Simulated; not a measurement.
input.yaml

```yaml
crystal:
  periodic: [false, false, false]
  atoms:
    - { symbol: Al, position_ang: [0.146117, -0.538619, -0.464657] }
    - { symbol: H, position_ang: [0.098519, -0.015238, 2.245375] }
    - { symbol: Cl, position_ang: [1.934205, 0.440319, -1.026901] }
    - { symbol: H, position_ang: [-1.260491, 0.102697, -0.767829] }
    - { symbol: O, position_ang: [0.364657, -2.113564, 0.277593] }
    - { symbol: H, position_ang: [-0.398634, -2.680759, 0.48491] }
    - { symbol: H, position_ang: [0.159028, -0.673336, 1.952108] }
basis:
  gaussian: { orbitals: def2-SVP }
hamiltonian:
  xc: blyp
  dispersion: d4
relax:
  f_tol: 0.03
  max_steps: 50
```

Run as:

```bash
$ dft run input.yaml --threads 1 --pin off --max-ram 2048MiB --backend cpu --events-out ev --progress --plain --runs-dir out
```

Hardware: 1 thread of Arm Neoverse V1, with other jobs on the host.

Task: Roughly how long does this run take, and how much memory?

Result: 17 s, with a peak of 0.13 GiB, for 8 ionic steps.
